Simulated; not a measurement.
Structure optimisation: curium, dhcp

These are results of DFT, LDA (PW92), plane waves (420 eV) with PAW, scalar-relativistic, not measurements. The PAW files were generated under PBE, with cores re-solved for the functional.

k-point mesh 11×11×3, Fermi-Dirac smearing 0.05 eV, starting moments 7.00 ×4 μB. The volume is held at 95.0 % of the element's usual volume; shape and atoms relax.

Starting structure:

```xyz
4
Lattice="3.4286 0.0000 0.0000 -1.7143 2.9693 0.0000 0.0000 0.0000 11.1979" Properties=species:S:1:pos:R:3 pbc="T T T"
Cm    0.0000    0.0000    0.0000
Cm    0.0000    0.0000    5.5989
Cm    0.0000    1.9795    2.7995
Cm    1.7143    0.9898    8.3984
```

What cell and pressure does it end with?

P6_3/mmc (spin ignored) with a = 3.437 Å, c = 11.145 Å (c/a = 3.243), at -4.2 GPa.

How much energy does the relaxation gain?

0.2 meV per atom.

Path of the relaxation (the plane waves are chosen anew near the end, which can shift the energy a little):

```json
{"step": "0", "E − E(final) (meV/atom)": "0.24", "V (Å³/atom)": "28.500", "P (GPa)": "-4.16", "max force (eV/Å)": "0.000"}
{"step": "1", "E − E(final) (meV/atom)": "0.00", "V (Å³/atom)": "28.500", "P (GPa)": "-4.16", "max force (eV/Å)": "0.000"}
{"step": "2", "E − E(final) (meV/atom)": "0.00", "V (Å³/atom)": "28.500", "P (GPa)": "-4.16", "max force (eV/Å)": "0.000"}
```

Which magnetic state does it end in?

ferromagnetic, net 6.85 μB per atom; moments 6.68 ×2, 6.66 ×2 μB.

With an open f shell the SCF can settle in more than one state.

Time and hardware: the run behind this (4 atoms in its input) needed 35 s on 4 threads (processor not recorded). The program was a development build.
